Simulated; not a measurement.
Formation enthalpy (eV/atom) of solids drawn from the class of alkali halides, at two levels: PBE (PAW), and PBE-D3(BJ) (plane waves, PAW).

| solid | PBE | PBE-D3(BJ) | shift (eV/atom) |
|---|---|---|---|
| rock-salt KCl | -1.999 | -2.124 | -0.125 |
| rock-salt RbCl | -1.986 | -2.103 | -0.117 |
| rock-salt NaI | -1.280 | -1.310 | -0.030 |
| rock-salt KF | -2.711 | -2.806 | -0.095 |
| rock-salt KI | -1.503 | -1.522 | -0.019 |
| rock-salt LiF | -2.944 | -3.031 | -0.087 |
| rock-salt LiCl | -1.852 | -1.986 | -0.134 |

The shifts run from -0.134 eV/atom to -0.019 eV/atom, with a median of -0.095 eV/atom.

Over all 7 rows PBE-D3(BJ) is the larger in 0.

Spin–orbit coupling is left out, also for the solids with elements from indium on (rock-salt NaI, rock-salt KI); its size isn't shown.

The solids and their elemental reference phases are relaxed at each level. For the fluorides, a second code gives formation enthalpies lower by about 0.08 eV per F atom. The program's density-functional and Hartree–Fock values are scalar-relativistic unless marked +SOC, with PAW data made under PBE.
